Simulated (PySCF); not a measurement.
**CH5N+ (SMILES C[NH2+]) at 6 levels**

We compute a comparison of 6 runs (UB2PLYP/STO-3G, UB3LYP/STO-3G, UM06-2X/STO-3G, USVWN5/STO-3G, UCISD/STO-3G, UCCSD(T)/STO-3G) of CH5N+. Input form: a Python script.

The results are computed with PySCF 2.14.0.

2 further runs of the same task are left out: 2 set aside as unsound or not needed.

## 1. The system as given

CH5N+ has 7 atoms, charge +1, and is taken as a doublet. SMILES: `C[NH2+]`. The C1–H3 distance was set to 2.016 Å, away from the relaxed value. At this shape a bond of the SMILES string is far longer than usual.

Bond lengths: C1–N2 1.371 Å, C1–H4 1.097 Å, C1–H5 1.101 Å, N2–H6 1.016 Å, N2–H7 1.015 Å. Angles: C1–N2–H6 121.4°, C1–N2–H7 121.3°, N2–C1–H4 112.3°, N2–C1–H5 112.0°, H6–N2–H7 117.3°, H4–C1–H5 114.2°.

## 2. The energy at UB2PLYP/STO-3G (run 1)

The input, input.py:

```python
from pyscf import gto, dft, mp

mol = gto.M(
    atom='''
C    0.053805   0.386440  -0.795453
N    1.208415   0.750690  -0.151873
H   -1.108030  -0.795050   0.352270
H    0.247885  -0.220280  -1.688503
H   -0.609865   1.247460  -0.970503
H    2.073275   0.234810  -0.284463
H    1.232695   1.546540   0.477967
''',
    charge=1,
    basis='sto-3g',
    spin=1,
    max_memory=1860,
    verbose=3,
)

calc0 = dft.UKS(mol)
calc0.xc = '0.53*HF + 0.47*B88, 0.73*LYP'
calc0.conv_tol = 1e-10
calc0.grids.level = 5
calc0.kernel()
if not calc0.converged:
    calc0 = calc0.newton().run(calc0.mo_coeff, calc0.mo_occ)

pt = mp.MP2(calc0, frozen=2).run()
etot = calc0.e_tot + 0.27 * pt.e_corr
print('PT2 part  %.8f' % (0.27 * pt.e_corr))
print(f'total energy: {etot:.8f} hartree')
```

Run with:

```
$ OMP_NUM_THREADS=1 python input.py
```

Standard output:

```text
converged SCF energy = -94.0578520657018  <S^2> = 0.871774  2S+1 = 2.1182767
E(UMP2) = -94.2071058932133  E_corr = -0.149253827511467
E(SCS-UMP2) = -94.2167232375126  E_corr = -0.158871171810786
PT2 part  -0.04029853
total energy: -94.09815060 hartree
```

Wall time 4.2 s (1 thread of Intel Xeon Platinum 8488C (Sapphire Rapids), shared host); peak memory 0.19 GiB.

## 3. A single-point energy at UB3LYP/STO-3G (run 2)

The input, input.xyz:

```xyz
7

C      0.053805     0.386440    -0.795453
N      1.208415     0.750690    -0.151873
H     -1.108030    -0.795050     0.352270
H      0.247885    -0.220280    -1.688503
H     -0.609865     1.247460    -0.970503
H      2.073275     0.234810    -0.284463
H      1.232695     1.546540     0.477967
```

The input, calc.py:

```python
from pyscf import gto, dft

system = gto.Mole()
system.atom = 'input.xyz'
system.verbose = 3
system.max_memory = 1860
system.basis = 'sto-3g'
system.spin = 1
system.charge = 1
system.build()

myscf = dft.UKS(system)
myscf.xc = 'b3lyp'
myscf.conv_tol = 1e-10
myscf.grids.level = 5
myscf.kernel()
if not myscf.converged:
    myscf = myscf.newton().run(myscf.mo_coeff, myscf.mo_occ)

etot = myscf.e_tot
print(f'total energy: {etot:.8f} hartree')
```

Run with:

```
$ OMP_NUM_THREADS=1 python calc.py
```

Standard output:

```text
converged SCF energy = -94.2615308973191  <S^2> = 0.78802166  2S+1 = 2.037667
total energy: -94.26153090 hartree
```

It took 4.8 s on 1 thread of Intel Xeon Platinum 8488C (Sapphire Rapids), shared host; peak memory 0.19 GiB.

Runs 3 to 4 aren't shown in full; the table further down has their settings and results.

## 4. The energy at UCISD/STO-3G (run 5)

The input, run.py:

```python
from pyscf import gto, ci

molecule = gto.Mole()
molecule.atom = '''
C        0.053805       0.386440      -0.795453
N        1.208415       0.750690      -0.151873
H       -1.108030      -0.795050       0.352270
H        0.247885      -0.220280      -1.688503
H       -0.609865       1.247460      -0.970503
H        2.073275       0.234810      -0.284463
H        1.232695       1.546540       0.477967
'''
molecule.spin = 1
molecule.max_memory = 1860
molecule.verbose = 3
molecule.charge = 1
molecule.basis = 'sto-3g'
molecule.build()

mf = molecule.UHF()
mf.conv_tol = 1e-10
mf.kernel()
if not mf.converged:
    mf = mf.newton().run(mf.mo_coeff, mf.mo_occ)

cisd = ci.CISD(mf, frozen=2)
cisd.kernel()
etot = cisd.e_tot
print('E(%s) = %.9f' % ('CISD', etot))
```

Run with:

```
$ OMP_NUM_THREADS=1 python run.py
```

Standard output:

```text
converged SCF energy = -93.6814986700178  <S^2> = 1.1488969  2S+1 = 2.3654994
E(UCISD) = -93.81652360915679  E_corr = -0.1350249391389896
E(CISD) = -93.816523609
```

Wall time 0.72 s (1 thread of Intel Xeon Platinum 8488C (Sapphire Rapids), shared host); peak memory 0.12 GiB.

## 5. A single-point energy at UCCSD(T)/STO-3G (run 6)

The input, input.py:

```python
from pyscf import gto, scf, cc

system = gto.Mole()
system.atom = [
    ('C', (0.053805, 0.386440, -0.795453)),
    ('N', (1.208415, 0.750690, -0.151873)),
    ('H', (-1.108030, -0.795050, 0.352270)),
    ('H', (0.247885, -0.220280, -1.688503)),
    ('H', (-0.609865, 1.247460, -0.970503)),
    ('H', (2.073275, 0.234810, -0.284463)),
    ('H', (1.232695, 1.546540, 0.477967)),
]
system.basis = 'sto-3g'
system.spin = 1
system.max_memory = 1860
system.charge = 1
system.verbose = 3
system.build()

mf = scf.UHF(system)
mf.conv_tol = 1e-10
mf.kernel()
if not mf.converged:
    mf = mf.newton().run(mf.mo_coeff, mf.mo_occ)

mycc = cc.CCSD(mf, frozen=2)
mycc.kernel()
e_t = mycc.ccsd_t()
e_final = mycc.e_tot + e_t
print('E = %.10f Eh' % e_final)
```

Run with:

```
$ OMP_NUM_THREADS=1 python input.py
```

Standard output:

```text
converged SCF energy = -93.6814986700178  <S^2> = 1.1488969  2S+1 = 2.3654994
E(UCCSD) = -93.83147141725301  E_corr = -0.1499727472352068
UCCSD(T) correction = -0.00184195419696961
E = -93.8333133714 Eh
```

Wall time 0.7 s (1 thread of Intel Xeon Platinum 8488C (Sapphire Rapids), shared host); peak memory 0.1 GiB.

## 6. The series

| run | level | frozen core orbitals | integration grid | energy (Eh) | HOMO energy (eV) | LUMO energy (eV) | ⟨S²⟩ | wall time |
| --- | --- | --- | --- | --- | --- | --- | --- | --- |
| 1 | UB2PLYP/STO-3G | 2 | 5 | -94.098151 | -15.10 | -6.91 | 0.872 | 4.2 s |
| 2 | UB3LYP/STO-3G | – | 5 | -94.261531 | -13.47 | -9.01 | 0.788 | 4.8 s |
| 3 | UM06-2X/STO-3G | – | 5 | -94.240180 | -14.87 | -7.53 | 0.793 | 6.6 s |
| 4 | USVWN5/STO-3G | – | 5 | -93.408045 | -12.02 | -9.82 | 0.760 | 2.5 s |
| 5 | UCISD/STO-3G | 2 | – | -93.816524 | -17.85 | -3.35 | 1.149 | 0.72 s |
| 6 | UCCSD(T)/STO-3G | 2 | – | -93.833313 | -17.85 | -3.35 | 1.149 | 0.7 s |

## 7. Outcome

```
                                                         quantity         value
                                              run 6: total energy  -93.83331 Eh
run 6: HOMO energy (Hartree–Fock orbitals) (highest over α and β)     -17.85 eV
 run 6: LUMO energy (Hartree–Fock orbitals) (lowest over α and β)      -3.35 eV
               run 6: correlation energy (2 core orbitals frozen)    -151.8 mEh
                                            run 6: (T) correction     -1.84 mEh
                         run 6: ⟨S²⟩ of the reference determinant         1.149
                                             run 6: T1 diagnostic         0.055
```

Totals of different functionals can't be ranked against each other. In runs 1, 2, 3, 4, 5, 6 the basis is minimal, so the values are rough. Spin contamination of the reference: run 5 ⟨S²⟩ = 1.15, run 6 ⟨S²⟩ = 1.15, run 1 ⟨S²⟩ = 0.87. All runs together took 20 s, the longest 6.6 s.
